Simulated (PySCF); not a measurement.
**Solver options tried on C2⁻**

Aim: find out which solver settings change the answer for C2⁻.

Method: each script names its method and basis; program: PySCF 2.14.0.

1 further run of the same task is left out (it didn't finish).

### 1 Starting geometry

C2⁻: 2 atoms, charge -1, spin multiplicity 2.

Bond lengths: C1–C2 1.300 Å.

### 2 The base run

The input, input.py:

```python
from pyscf import gto, scf

mol = gto.M(
    atom='C 0 0 0; C 0 0 1.3',
    basis='cc-pvtz',
    charge=-1,
    spin=1,
    verbose=4,
)
mf = scf.UHF(mol)
mf.kernel()
mf.stability(internal=True, external=True)
mf.dip_moment()
print('orbital energies (hartree):', [e[max(0, n-3):n+3].round(4) for e, n in zip(mf.mo_energy, mol.nelec)])
```

Launch:

```console
$ OMP_NUM_THREADS=1 python input.py
```

Its log is not repeated here.

In short: E(SCF) = -75.557587 Eh, 9 cycles, ⟨S²⟩ = 0.768, internal unstable; real -> complex unstable; UHF/UKS -> GHF/GKS unstable.

The bond length is a typed value, not an optimised one. The dipole of an ion depends on the origin. A lower solution of the same kind exists, so this energy is an upper bound.

### 3 Initial guess core

Variant 1 changes initial guess: minao → core.

Changes to input.py since step 2:

```diff
@@ -10,2 +10,3 @@
 mf = scf.UHF(mol)
+mf.init_guess = 'core'
 mf.kernel()
```

Launch:

```console
$ OMP_NUM_THREADS=1 python input.py
```

Output:

```text
PySCF version 2.14.0

[INPUT] verbose = 4
[INPUT] num. atoms = 2
[INPUT] num. electrons = 13
[INPUT] charge = -1
[INPUT] spin (= nelec alpha-beta = 2S) = 1
[INPUT] symmetry False subgroup None
[INPUT] Mole.unit = angstrom
[INPUT] Symbol           X                Y                Z      unit          X                Y                Z       unit  Magmom
[INPUT]  1 C      0.000000000000   0.000000000000   0.000000000000 AA    0.000000000000   0.000000000000   0.000000000000 Bohr   0.0
[INPUT]  2 C      0.000000000000   0.000000000000   1.300000000000 AA    0.000000000000   0.000000000000   2.456643961935 Bohr   0.0

nuclear repulsion = 14.6541381485538
number of shells = 18
number of NR pGTOs = 84
number of NR cGTOs = 60
basis = cc-pvtz
ecp = {}

******** <class 'pyscf.scf.uhf.UHF'> ********
method = UHF
initial guess = core
damping factor = 0
level_shift factor = 0
DIIS = <class 'pyscf.scf.diis.CDIIS'>
diis_start_cycle = 1
diis_space = 8
diis_damp = 0
SCF conv_tol = 1e-09
SCF conv_tol_grad = None
SCF max_cycles = 50
direct_scf = True
direct_scf_tol = 1e-13
number electrons alpha = 7  beta = 6
Set gradient conv threshold to 3.16228e-05
init E= -75.4200307980936
[... the frontier-level lines of each cycle are left out ...]

cycle= 1 E= -75.5352265931828  delta_E= -0.115  |g|= 0.154  |ddm|= 0.879
cycle= 2 E= -75.554750030338  delta_E= -0.0195  |g|= 0.0569  |ddm|= 0.303
cycle= 3 E= -75.5571334288865  delta_E= -0.00238  |g|= 0.0214  |ddm|= 0.0853
cycle= 4 E= -75.5575526996945  delta_E= -0.000419  |g|= 0.00455  |ddm|= 0.049
cycle= 5 E= -75.5575829736755  delta_E= -3.03e-05  |g|= 0.00144  |ddm|= 0.0122
cycle= 6 E= -75.5575870518059  delta_E= -4.08e-06  |g|= 0.000343  |ddm|= 0.00615
cycle= 7 E= -75.5575872854527  delta_E= -2.34e-07  |g|= 6.8e-05  |ddm|= 0.00154
cycle= 8 E= -75.5575872937659  delta_E= -8.31e-09  |g|= 9.81e-06  |ddm|= 0.000347
cycle= 9 E= -75.5575872939202  delta_E= -1.54e-10  |g|= 2.33e-06  |ddm|= 2.67e-05
Extra cycle  E= -75.557587293927  delta_E= -6.82e-12  |g|= 1.06e-06  |ddm|= 5.53e-06
converged SCF energy = -75.557587293927  <S^2> = 0.76784606  2S+1 = 2.0177671
uhf_internal: lowest eigs of H = [-0.08895504 -0.08895017 -0.06558388]
<class 'pyscf.scf.uhf.UHF'> wavefunction has an internal instability
uhf_real2complex: lowest eigs of H = [-0.01797207 -0.01796355  0.12127655]
<class 'pyscf.scf.uhf.UHF'> wavefunction has an real -> complex instability
uhf_external: lowest eigs of H = [-0.05730804 -0.05730092 -0.00257998]
<class 'pyscf.scf.uhf.UHF'> wavefunction has an UHF/UKS -> GHF/GKS instability

WARN: System has nonzero charge -1; the dipole moment is origin-dependent.
Location of origin: [0. 0. 0.]

Dipole moment(X, Y, Z, Debye): -0.00000, -0.00000, -3.12208
orbital energies (hartree): [array([-0.2129, -0.1193, -0.1193,  0.4181,  0.4181,  0.4951]), array([-0.1592, -0.1082, -0.1082,  0.2567,  0.4346,  0.4346])]
```

Wall time 2.6 s (1 thread of Arm Neoverse V2, shared host).

This run: E(SCF) = -75.557587 Eh (no change), 9 cycles, ⟨S²⟩ = 0.768, internal unstable; real -> complex unstable; UHF/UKS -> GHF/GKS unstable.

### 4 Second-order solver on

Variant 2 changes second-order solver: off → on.

Changes to input.py since step 2:

```diff
@@ -10,2 +10,3 @@
 mf = scf.UHF(mol)
+mf = mf.newton()
 mf.kernel()
```

Launch:

```console
$ OMP_NUM_THREADS=1 python input.py
```

Output:

```text
PySCF version 2.14.0

[INPUT] verbose = 4
[INPUT] num. atoms = 2
[INPUT] num. electrons = 13
[INPUT] charge = -1
[INPUT] spin (= nelec alpha-beta = 2S) = 1
[INPUT] symmetry False subgroup None
[INPUT] Mole.unit = angstrom
[INPUT] Symbol           X                Y                Z      unit          X                Y                Z       unit  Magmom
[INPUT]  1 C      0.000000000000   0.000000000000   0.000000000000 AA    0.000000000000   0.000000000000   0.000000000000 Bohr   0.0
[INPUT]  2 C      0.000000000000   0.000000000000   1.300000000000 AA    0.000000000000   0.000000000000   2.456643961935 Bohr   0.0

nuclear repulsion = 14.6541381485538
number of shells = 18
number of NR pGTOs = 84
number of NR cGTOs = 60
basis = cc-pvtz
ecp = {}

******** <class 'pyscf.soscf.newton_ah.SecondOrderUHF'> ********
method = SecondOrderUHF
initial guess = minao
damping factor = 0
level_shift factor = 0
DIIS = <class 'pyscf.scf.diis.CDIIS'>
diis_start_cycle = 1
diis_space = 8
diis_damp = 0
SCF conv_tol = 1e-09
SCF conv_tol_grad = None
SCF max_cycles = 50
direct_scf = True
direct_scf_tol = 1e-13
number electrons alpha = 7  beta = 6
******** <class 'pyscf.scf.uhf.UHF'> Newton solver flags ********
SCF tol = 1e-09
conv_tol_grad = None
max. SCF cycles = 50
direct_scf = True
direct_scf_tol = 1e-13
max_cycle_inner = 12
max_stepsize = 0.05
ah_start_tol = 1e+09
ah_level_shift = 0
ah_conv_tol = 1e-12
ah_lindep = 1e-14
ah_start_cycle = 1
ah_max_cycle = 40
ah_grad_trust_region = 2.5
kf_interval = 4
kf_trust_region = 5
canonicalization = True
Set conv_tol_grad to 3.16228e-05
[... the frontier-level lines of each cycle are left out ...]

Initial guess E= -75.5352265931828  |g|= 0.153586
macro= 0  E= -75.5575872906865  delta_E= -0.0223607  |g|= 0.000504797  3 KF 12 JK
macro= 1  E= -75.5575872939204  delta_E= -3.23394e-09  |g|= 4.91813e-05  1 KF 4 JK
macro= 2  E= -75.5575872939204  delta_E= 2.84217e-14  |g|= 3.73085e-06  1 KF 2 JK
Canonicalize SCF orbitals
macro X = 3  E=-75.5575872939204  |g|= 3.73085e-06  total 6 KF 22 JK
converged SCF energy = -75.5575872939204  <S^2> = 0.76784687  2S+1 = 2.0177679
uhf_internal: lowest eigs of H = [-0.08895208 -0.08893246 -0.06559645]
<class 'pyscf.soscf.newton_ah.SecondOrderUHF'> wavefunction has an internal instability
uhf_real2complex: lowest eigs of H = [-0.01797037 -0.01797009  0.1212736 ]
<class 'pyscf.soscf.newton_ah.SecondOrderUHF'> wavefunction has an real -> complex instability
uhf_external: lowest eigs of H = [-0.05730786 -0.05729935 -0.00259885]
<class 'pyscf.soscf.newton_ah.SecondOrderUHF'> wavefunction has an UHF/UKS -> GHF/GKS instability

WARN: System has nonzero charge -1; the dipole moment is origin-dependent.
Location of origin: [0. 0. 0.]

Dipole moment(X, Y, Z, Debye): -0.00000, -0.00000, -3.12208
orbital energies (hartree): [array([-0.2129, -0.1193, -0.1193,  0.4181,  0.4181,  0.4951]), array([-0.1592, -0.1082, -0.1082,  0.2567,  0.4346,  0.4346])]
```

It took 2.4 s on 1 thread of Arm Neoverse V2, shared host.

Outcome: E(SCF) = -75.557587 Eh (no change), 3 macro-iterations, ⟨S²⟩ = 0.768, internal unstable; real -> complex unstable; UHF/UKS -> GHF/GKS unstable.

### 5 Level shift -0.2 hartree

Variant 3 changes level shift: none → -0.2 hartree.

Changes to input.py since step 2:

```diff
@@ -10,2 +10,3 @@
 mf = scf.UHF(mol)
+mf.level_shift = -0.2
 mf.kernel()
```

Launch:

```console
$ OMP_NUM_THREADS=1 python input.py
```

Output:

```text
PySCF version 2.14.0

[INPUT] verbose = 4
[INPUT] num. atoms = 2
[INPUT] num. electrons = 13
[INPUT] charge = -1
[INPUT] spin (= nelec alpha-beta = 2S) = 1
[INPUT] symmetry False subgroup None
[INPUT] Mole.unit = angstrom
[INPUT] Symbol           X                Y                Z      unit          X                Y                Z       unit  Magmom
[INPUT]  1 C      0.000000000000   0.000000000000   0.000000000000 AA    0.000000000000   0.000000000000   0.000000000000 Bohr   0.0
[INPUT]  2 C      0.000000000000   0.000000000000   1.300000000000 AA    0.000000000000   0.000000000000   2.456643961935 Bohr   0.0

nuclear repulsion = 14.6541381485538
number of shells = 18
number of NR pGTOs = 84
number of NR cGTOs = 60
basis = cc-pvtz
ecp = {}

******** <class 'pyscf.scf.uhf.UHF'> ********
method = UHF
initial guess = minao
damping factor = 0
level_shift factor = -0.2
DIIS = <class 'pyscf.scf.diis.CDIIS'>
diis_start_cycle = 1
diis_space = 8
diis_damp = 0
SCF conv_tol = 1e-09
SCF conv_tol_grad = None
SCF max_cycles = 50
direct_scf = True
direct_scf_tol = 1e-13
number electrons alpha = 7  beta = 6
Set gradient conv threshold to 3.16228e-05
init E= -75.4200307980936
[... the frontier-level lines of each cycle are left out ...]

cycle= 1 E= -75.5342228389295  delta_E= -0.114  |g|= 0.159  |ddm|= 0.901
cycle= 2 E= -75.5533851879453  delta_E= -0.0192  |g|= 0.0771  |ddm|= 0.488
cycle= 3 E= -75.5564499518827  delta_E= -0.00306  |g|= 0.0374  |ddm|= 0.209
cycle= 4 E= -75.5574954990707  delta_E= -0.00105  |g|= 0.0104  |ddm|= 0.14
cycle= 5 E= -75.5575782070805  delta_E= -8.27e-05  |g|= 0.00315  |ddm|= 0.0648
cycle= 6 E= -75.5575862187156  delta_E= -8.01e-06  |g|= 0.00112  |ddm|= 0.0185
cycle= 7 E= -75.5575871817012  delta_E= -9.63e-07  |g|= 0.000337  |ddm|= 0.008
cycle= 8 E= -75.5575872832725  delta_E= -1.02e-07  |g|= 0.000105  |ddm|= 0.0032
cycle= 9 E= -75.5575872927114  delta_E= -9.44e-09  |g|= 3.5e-05  |ddm|= 0.00106
cycle= 10 E= -75.5575872937806  delta_E= -1.07e-09  |g|= 1.19e-05  |ddm|= 0.000429
cycle= 11 E= -75.55758729391  delta_E= -1.29e-10  |g|= 4.13e-06  |ddm|= 0.000177
Extra cycle  E= -75.5575872939273  delta_E= -1.73e-11  |g|= 1.83e-06  |ddm|= 3.83e-05
converged SCF energy = -75.5575872939273  <S^2> = 0.76784621  2S+1 = 2.0177673
uhf_internal: lowest eigs of H = [-0.08895613 -0.0889508  -0.06559852]
<class 'pyscf.scf.uhf.UHF'> wavefunction has an internal instability
uhf_real2complex: lowest eigs of H = [-0.01797018 -0.01796659  0.12127959]
<class 'pyscf.scf.uhf.UHF'> wavefunction has an real -> complex instability
uhf_external: lowest eigs of H = [-0.0573097  -0.05730708 -0.00260282]
<class 'pyscf.scf.uhf.UHF'> wavefunction has an UHF/UKS -> GHF/GKS instability

WARN: System has nonzero charge -1; the dipole moment is origin-dependent.
Location of origin: [0. 0. 0.]

Dipole moment(X, Y, Z, Debye): -0.00000, -0.00000, -3.12208
orbital energies (hartree): [array([-0.2129, -0.1193, -0.1193,  0.4181,  0.4181,  0.4951]), array([-0.1592, -0.1082, -0.1082,  0.2567,  0.4346,  0.4346])]
```

It took 2.6 s on 1 thread of Arm Neoverse V2, shared host.

Outcome: E(SCF) = -75.557587 Eh (no change), 11 cycles, ⟨S²⟩ = 0.768, internal unstable; real -> complex unstable; UHF/UKS -> GHF/GKS unstable.

### 6 Damping 0.5

Variant 4 changes damping: none → 0.5.

Changes to input.py since step 2:

```diff
@@ -10,2 +10,4 @@
 mf = scf.UHF(mol)
+mf.damp = 0.5
+mf.diis_start_cycle = 8
 mf.kernel()
```

Launch:

```console
$ OMP_NUM_THREADS=1 python input.py
```

Output:

```text
PySCF version 2.14.0

[INPUT] verbose = 4
[INPUT] num. atoms = 2
[INPUT] num. electrons = 13
[INPUT] charge = -1
[INPUT] spin (= nelec alpha-beta = 2S) = 1
[INPUT] symmetry False subgroup None
[INPUT] Mole.unit = angstrom
[INPUT] Symbol           X                Y                Z      unit          X                Y                Z       unit  Magmom
[INPUT]  1 C      0.000000000000   0.000000000000   0.000000000000 AA    0.000000000000   0.000000000000   0.000000000000 Bohr   0.0
[INPUT]  2 C      0.000000000000   0.000000000000   1.300000000000 AA    0.000000000000   0.000000000000   2.456643961935 Bohr   0.0

nuclear repulsion = 14.6541381485538
number of shells = 18
number of NR pGTOs = 84
number of NR cGTOs = 60
basis = cc-pvtz
ecp = {}

******** <class 'pyscf.scf.uhf.UHF'> ********
method = UHF
initial guess = minao
damping factor = 0.5
level_shift factor = 0
DIIS = <class 'pyscf.scf.diis.CDIIS'>
diis_start_cycle = 8
diis_space = 8
diis_damp = 0
SCF conv_tol = 1e-09
SCF conv_tol_grad = None
SCF max_cycles = 50
direct_scf = True
direct_scf_tol = 1e-13
number electrons alpha = 7  beta = 6
Set gradient conv threshold to 3.16228e-05
init E= -75.4200307980936
[... the frontier-level lines of each cycle are left out ...]

cycle= 1 E= -75.5352265931828  delta_E= -0.115  |g|= 0.154  |ddm|= 0.879
cycle= 2 E= -75.5493057320047  delta_E= -0.0141  |g|= 0.0909  |ddm|= 0.151
cycle= 3 E= -75.5539460886619  delta_E= -0.00464  |g|= 0.0594  |ddm|= 0.0938
cycle= 4 E= -75.5558867412228  delta_E= -0.00194  |g|= 0.0399  |ddm|= 0.0605
cycle= 5 E= -75.5567663646178  delta_E= -0.00088  |g|= 0.0272  |ddm|= 0.04
cycle= 6 E= -75.5571806980719  delta_E= -0.000414  |g|= 0.0187  |ddm|= 0.0269
cycle= 7 E= -75.5573811950902  delta_E= -0.0002  |g|= 0.0131  |ddm|= 0.0184
cycle= 8 E= -75.5575457504826  delta_E= -0.000165  |g|= 0.00543  |ddm|= 0.0253
cycle= 9 E= -75.5575771336136  delta_E= -3.14e-05  |g|= 0.00249  |ddm|= 0.0103
cycle= 10 E= -75.5575867935283  delta_E= -9.66e-06  |g|= 0.000487  |ddm|= 0.0084
cycle= 11 E= -75.5575872813299  delta_E= -4.88e-07  |g|= 8.41e-05  |ddm|= 0.0023
cycle= 12 E= -75.5575872926201  delta_E= -1.13e-08  |g|= 2.85e-05  |ddm|= 0.000294
cycle= 13 E= -75.5575872938879  delta_E= -1.27e-09  |g|= 5.54e-06  |ddm|= 0.000105
cycle= 14 E= -75.5575872939277  delta_E= -3.98e-11  |g|= 9.33e-07  |ddm|= 1.97e-05
Extra cycle  E= -75.5575872939288  delta_E= -1.14e-12  |g|= 4.31e-07  |ddm|= 2.22e-06
converged SCF energy = -75.5575872939288  <S^2> = 0.76784618  2S+1 = 2.0177673
uhf_internal: lowest eigs of H = [-0.08895554 -0.08894306 -0.06559675]
<class 'pyscf.scf.uhf.UHF'> wavefunction has an internal instability
uhf_real2complex: lowest eigs of H = [-0.01797301 -0.01797252  0.12134751]
<class 'pyscf.scf.uhf.UHF'> wavefunction has an real -> complex instability
uhf_external: lowest eigs of H = [-0.05730809 -0.05730346 -0.00260185]
<class 'pyscf.scf.uhf.UHF'> wavefunction has an UHF/UKS -> GHF/GKS instability

WARN: System has nonzero charge -1; the dipole moment is origin-dependent.
Location of origin: [0. 0. 0.]

Dipole moment(X, Y, Z, Debye): -0.00000, -0.00000, -3.12208
orbital energies (hartree): [array([-0.2129, -0.1193, -0.1193,  0.4181,  0.4181,  0.4951]), array([-0.1592, -0.1082, -0.1082,  0.2567,  0.4346,  0.4346])]
```

Run time: 2.6 s. Hardware: 1 thread of Arm Neoverse V2, shared host.

This run: E(SCF) = -75.557587 Eh (no change), 14 cycles, ⟨S²⟩ = 0.768, internal unstable; real -> complex unstable; UHF/UKS -> GHF/GKS unstable.

The script also starts DIIS later, which adds to the count of cycles.

### 7 Damping 0.8

Variant 5 changes damping: none → 0.8.

Changes to input.py since step 2:

```diff
@@ -10,2 +10,4 @@
 mf = scf.UHF(mol)
+mf.damp = 0.8
+mf.diis_start_cycle = 8
 mf.kernel()
```

Launch:

```console
$ OMP_NUM_THREADS=1 python input.py
```

Output:

```text
PySCF version 2.14.0

[INPUT] verbose = 4
[INPUT] num. atoms = 2
[INPUT] num. electrons = 13
[INPUT] charge = -1
[INPUT] spin (= nelec alpha-beta = 2S) = 1
[INPUT] symmetry False subgroup None
[INPUT] Mole.unit = angstrom
[INPUT] Symbol           X                Y                Z      unit          X                Y                Z       unit  Magmom
[INPUT]  1 C      0.000000000000   0.000000000000   0.000000000000 AA    0.000000000000   0.000000000000   0.000000000000 Bohr   0.0
[INPUT]  2 C      0.000000000000   0.000000000000   1.300000000000 AA    0.000000000000   0.000000000000   2.456643961935 Bohr   0.0

nuclear repulsion = 14.6541381485538
number of shells = 18
number of NR pGTOs = 84
number of NR cGTOs = 60
basis = cc-pvtz
ecp = {}

******** <class 'pyscf.scf.uhf.UHF'> ********
method = UHF
initial guess = minao
damping factor = 0.8
level_shift factor = 0
DIIS = <class 'pyscf.scf.diis.CDIIS'>
diis_start_cycle = 8
diis_space = 8
diis_damp = 0
SCF conv_tol = 1e-09
SCF conv_tol_grad = None
SCF max_cycles = 50
direct_scf = True
direct_scf_tol = 1e-13
number electrons alpha = 7  beta = 6
Set gradient conv threshold to 3.16228e-05
init E= -75.4200307980936
[... the frontier-level lines of each cycle are left out ...]

cycle= 1 E= -75.5352265931828  delta_E= -0.115  |g|= 0.154  |ddm|= 0.879
cycle= 2 E= -75.5420064136388  delta_E= -0.00678  |g|= 0.127  |ddm|= 0.061
cycle= 3 E= -75.5464672176039  delta_E= -0.00446  |g|= 0.106  |ddm|= 0.0515
cycle= 4 E= -75.5495065328383  delta_E= -0.00304  |g|= 0.0901  |ddm|= 0.0437
cycle= 5 E= -75.5516343822328  delta_E= -0.00213  |g|= 0.0769  |ddm|= 0.0372
cycle= 6 E= -75.5531556277771  delta_E= -0.00152  |g|= 0.0661  |ddm|= 0.0318
cycle= 7 E= -75.5542608538695  delta_E= -0.00111  |g|= 0.0569  |ddm|= 0.0272
cycle= 8 E= -75.5570916399778  delta_E= -0.00283  |g|= 0.0208  |ddm|= 0.115
cycle= 9 E= -75.5574923043379  delta_E= -0.000401  |g|= 0.00849  |ddm|= 0.0393
cycle= 10 E= -75.5575785078754  delta_E= -8.62e-05  |g|= 0.0025  |ddm|= 0.0237
cycle= 11 E= -75.557585670228  delta_E= -7.16e-06  |g|= 0.000886  |ddm|= 0.00507
cycle= 12 E= -75.5575872332782  delta_E= -1.56e-06  |g|= 0.000175  |ddm|= 0.00394
cycle= 13 E= -75.557587292251  delta_E= -5.9e-08  |g|= 3.25e-05  |ddm|= 0.000766
cycle= 14 E= -75.5575872938943  delta_E= -1.64e-09  |g|= 4.52e-06  |ddm|= 0.000149
cycle= 15 E= -75.5575872939276  delta_E= -3.32e-11  |g|= 9.55e-07  |ddm|= 1.21e-05
Extra cycle  E= -75.5575872939289  delta_E= -1.36e-12  |g|= 4.51e-07  |ddm|= 2.72e-06
converged SCF energy = -75.5575872939289  <S^2> = 0.76784619  2S+1 = 2.0177673
uhf_internal: lowest eigs of H = [-0.08895735 -0.08895253 -0.06559169]
<class 'pyscf.scf.uhf.UHF'> wavefunction has an internal instability
uhf_real2complex: lowest eigs of H = [-0.01797261 -0.01797129  0.12130437]
<class 'pyscf.scf.uhf.UHF'> wavefunction has an real -> complex instability
uhf_external: lowest eigs of H = [-0.05730665 -0.05729787 -0.00260451]
<class 'pyscf.scf.uhf.UHF'> wavefunction has an UHF/UKS -> GHF/GKS instability

WARN: System has nonzero charge -1; the dipole moment is origin-dependent.
Location of origin: [0. 0. 0.]

Dipole moment(X, Y, Z, Debye): -0.00000, -0.00000, -3.12208
orbital energies (hartree): [array([-0.2129, -0.1193, -0.1193,  0.4181,  0.4181,  0.4951]), array([-0.1592, -0.1082, -0.1082,  0.2567,  0.4346,  0.4346])]
```

It took 2.5 s on 1 thread of Arm Neoverse V2, shared host.

Result: E(SCF) = -75.557587 Eh (no change), 15 cycles, ⟨S²⟩ = 0.768, internal unstable; real -> complex unstable; UHF/UKS -> GHF/GKS unstable.

The script also starts DIIS later, which adds to the count of cycles.

### 8 Comparison

| run | E(SCF) (hartree) | from base (eV) | cycles | gap, α spin (eV) | after the SCF |
| --- | --- | --- | --- | --- | --- |
| base | -75.557587 | 0 | 9 | 14.62 | unstable: internal, real -> complex, UHF/UKS -> GHF/GKS |
| initial guess core | -75.557587 | 0.0000 | 9 | 14.62 | unstable: internal, real -> complex, UHF/UKS -> GHF/GKS |
| second-order solver on | -75.557587 | 0.0000 | 3 macro | 14.62 | unstable: internal, real -> complex, UHF/UKS -> GHF/GKS |
| level shift -0.2 hartree | -75.557587 | 0.0000 | 11 | 14.62 | unstable: internal, real -> complex, UHF/UKS -> GHF/GKS |
| damping 0.5 | -75.557587 | 0.0000 | 14 | 14.62 | unstable: internal, real -> complex, UHF/UKS -> GHF/GKS |
| damping 0.8 | -75.557587 | 0.0000 | 15 | 14.62 | unstable: internal, real -> complex, UHF/UKS -> GHF/GKS |

Wall time on 1 thread of Arm Neoverse V2, shared host, start-up included: base 2.4 s; initial guess core 2.6 s; second-order solver on 2.4 s; level shift -0.2 hartree 2.6 s; damping 0.5 2.6 s; damping 0.8 2.5 s.

Distance from each run's final energy (log10 hartree) by cycle:

| run | cycle 1 | cycle 2 | cycle 3 | cycle 5 | cycle 8 | cycle 12 |
| --- | --- | --- | --- | --- | --- | --- |
| base | -1.7 | -2.5 | -3.3 | -5.4 | -9.8 | done |
| initial guess core | -1.7 | -2.5 | -3.3 | -5.4 | -9.8 | done |
| second-order solver on | -8.5 | < -11 | < -11 | done | done | done |
| level shift -0.2 hartree | -1.6 | -2.4 | -2.9 | -5.0 | -8.0 | done |
| damping 0.5 | -1.7 | -2.1 | -2.4 | -3.1 | -4.4 | -8.9 |
| damping 0.8 | -1.7 | -1.8 | -2.0 | -2.2 | -3.3 | -7.2 |

The SCF energy stays the same, to the digits that matter, with initial guess core or second-order solver on or level shift -0.2 hartree or damping 0.5 or damping 0.8. PySCF falls back to minao for a guess that it doesn't know or can't read, so that run repeats the base. The base needs 9 cycles and the run with damping 0.8 needs 15.
